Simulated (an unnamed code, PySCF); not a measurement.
Wanted: the gas-phase enthalpy of formation of C[C@H]1CO1 at 298 K. Reaction (SMILES): C[C@H]1CO1 + 3 C (CH4) + O (H2O) -> 2 CC (C2H6) + 2 CO (CH4O) [methanol]; bond separation energy.

Geometries: B3LYP-D3(BJ)/def2-TZVP minima from the unnamed code. Valence correlation only, unless marked. Open shells are spin-unrestricted. No spin-orbit coupling. Non-relativistic. CBS(X,Y): correlation extrapolated as X^-3; Hartree-Fock from the larger set. The bracket is a focal-point correction in the basis named. Thermal terms are rigid-rotor harmonic-oscillator values from B3LYP-D3(BJ) frequencies (PySCF) at 298.15 K and 1 atm. 1 Eh = 627.5095 kcal/mol. PBE is always shown; the other two functionals were drawn at random. The atomisation route leaves out scalar relativity and anharmonic zero-point terms, the atoms' spin-orbit terms, and in the frozen-core level the core correlation. Atomic data: G2/97 table in ASE.

Tabulated enthalpies of formation of the partners: C (CH4) -17.8 kcal/mol, ATcT 1.112; CC (C2H6) -20.0 kcal/mol, ATcT 1.112; CO (CH4O) -48.0 kcal/mol, ATcT 1.112; O (H2O) -57.8 kcal/mol, ATcT 1.112.

```csv
level,computed ΔH of the reaction (kcal/mol),ΔHf by atomisation and measured atoms (kcal/mol)
PBE/def2-TZVPD (unnamed code),-1.6,-44.5
wB97M-V/def2-TZVPD (unnamed code),-3.6,-23.6
wB97X-V/def2-TZVPD (unnamed code),-4.3,-23.6
"RI-MP2/CBS(cc-pVTZ,cc-pVQZ)+[CCSD(T)-MP2]/cc-pVTZ (unnamed code)",-3.4,-21.7
```

Derive ΔHf from the reaction at each level, and compare how far the levels part by the two routes.


The partners sum to -24.8 kcal/mol (products minus other reactants), so ΔHf = (-24.8 - ΔH):
- PBE/def2-TZVPD: -23.2
- wB97M-V/def2-TZVPD: -21.2
- wB97X-V/def2-TZVPD: -20.5
- RI-MP2/CBS(cc-pVTZ,cc-pVQZ)+[CCSD(T)-MP2]/cc-pVTZ: -21.4
All levels span 2.7 kcal/mol by the reaction and 22.8 by atomisation; without PBE they span 0.9 and 1.9. The target has no sound value in the tables used.
